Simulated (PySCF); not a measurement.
Isomers of C4H6F2, mass 92.044 u with the commonest isotopes. Computed with PBE0-D3(BJ)/def2-SVP geometry optimisation, gas phase in PySCF 2.14.0. One conformer each, none proved a minimum here; rigid rotors.

Task: Order these by rotational constant A, smallest first.
A. `[F:1][C@@H:2]1[CH2:3][CH2:4][C@@H:5]1[F:6]` with F1–C2–C3–C4 -143°, C2–C3–C4–C5 22°, C3–C4–C5–F6 89°, F1–C2–C5–C4 144°
B. `[CH2:1]=[CH:2][CH2:3][CH:4]([F:5])[F:6]` with C1–C2–C3–C4 -122°, C2–C3–C4–F5 -60°
C. `[CH3:1]/[CH:2]=[C:3](/[F:4])[CH2:5][F:6]` with C2–C3–C5–F6 -1°

Result: C (3859 MHz), A (4882 MHz), B (8086 MHz).

Task: Order these by rotational constant C, smallest first.
A. `[F:1][C@@H:2]1[CH2:3][CH2:4][C@@H:5]1[F:6]` with F1–C2–C3–C4 -143°, C2–C3–C4–C5 22°, C3–C4–C5–F6 89°, F1–C2–C5–C4 144°
B. `[CH2:1]=[CH:2][CH2:3][CH:4]([F:5])[F:6]` with C1–C2–C3–C4 -122°, C2–C3–C4–F5 -60°
C. `[CH3:1]/[CH:2]=[C:3](/[F:4])[CH2:5][F:6]` with C2–C3–C5–F6 -1°

Result: B (1676 MHz), C (1852 MHz), A (2611 MHz).

Task: Order these by out-of-plane moment Σ m c² = (Ia + Ib − Ic)/2, smallest first.
A. `[CH3:1]/[CH:2]=[C:3](/[F:4])[CH2:5][F:6]` with C2–C3–C5–F6 -1°
B. `[CH2:1]=[CH:2][CH2:3][CH:4]([F:5])[F:6]` with C1–C2–C3–C4 -122°, C2–C3–C4–F5 -60°
C. `[F:1][C@@H:2]1[CH2:3][CH2:4][C@@H:5]1[F:6]` with F1–C2–C3–C4 -143°, C2–C3–C4–C5 22°, C3–C4–C5–F6 89°, F1–C2–C5–C4 144°
D. `[CH3:1][CH2:2][CH:3]=[C:4]([F:5])[F:6]` with C1–C2–C3–C4 -118°

Result: A (3.18 u·Å²), B (10.03 u·Å²), D (13.49 u·Å²), C (20.85 u·Å²).

| SMILES | point group | Ia (u·Å²) | Ib (u·Å²) | Ic (u·Å²) | κ | μa (D) | μb (D) | μc (D) |
| --- | --- | --- | --- | --- | --- | --- | --- | --- |
| C=CCC(F)F | C1 | 62.50 | 259.14 | 301.59 | -0.91 | 1.69 | 0.63 | 0.47 |
| F[C@@H]1CC[C@@H]1F | C1 | 103.52 | 131.77 | 193.58 | 0.08 | 1.35 | 1.97 | 1.36 |
| CCC=C(F)F | C1 | 63.60 | 268.08 | 304.70 | -0.93 | 1.34 | 0.35 | 0.26 |
| C/C=C(/F)CF | near Cs | 130.96 | 148.20 | 272.81 | 0.55 | 0.10 | 0.01 | 0.03 |

Cost: 4 timed runs behind this (PBE0-D3(BJ)/def2-SVP geometry optimisation; inputs of 12 atoms) took 29 to 75 s of wall time each, on one thread of various Arm Neoverse and Intel Xeon processors (where recorded). Some hosts were shared, so the times are rough.
